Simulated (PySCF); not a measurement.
Isomers C5H9N:

A. `C(=C\C)/N=C/C`
B. `C=C1C[C@@H]1NC`
C. SMILES C=CC/C=N/C

Spectrum 1. 13C{1H} NMR (computed): δ 144.7 (C), 110.4 (CH2), 38.6 (CH3), 38.5 (CH), 15.0 (CH2).

Spectrum 2. 13C{1H} NMR (computed): δ 160.7 (CH), 148.2 (CH), 139.1 (CH), 26.9 (CH3), 19.4 (CH3).

Spectrum 3. 13C{1H} NMR (computed): δ 165.7 (CH), 143.6 (CH), 124.7 (CH2), 50.9 (CH3), 49.4 (CH2).

- coordinates at the GFN2-xTB level
- GIAO PBE0/pcSseg-1 shieldings
- program: PySCF 2.14
- averaged over atoms made equivalent by symmetry, fast rotation or ring inversion, one computed conformer, non-relativistic Hamiltonian, no solvent model

Referencing at the same level of theory: 13C against TMS. Shifts are as computed. Against solution values, carbons near 30 ppm lie about +3 ppm off and those near 130 ppm about +5 ppm. Of 1211 compounds with measured shifts, 218 miss one by over three times the rms of a fit or turn the order of signals round; such compounds aren't used in these exercises.

Q: Which spectrum belongs to which compound?

A: 1–B, 2–A, 3–C.

- Spectrum 1 (B): 5 13C signals; δC 144.7 is a fully substituted alkene carbon; δC 110.4 is a terminal =CH2 carbon.
- Spectrum 2 (A): 5 13C signals; δC 148.2 is an alkene CH; δC 139.1 is an alkene CH.
- Spectrum 3 (C): 5 13C signals; δC 143.6 is an alkene CH; δC 124.7 is a terminal =CH2 carbon.

Cost: 3 timed runs behind this (PBE0/pcSseg-1 NMR shielding; inputs of 15 atoms) took 13 to 14 s of wall time each, on one thread of Arm Neoverse V1 (where recorded). Some hosts were shared with other jobs, which can slow a run.
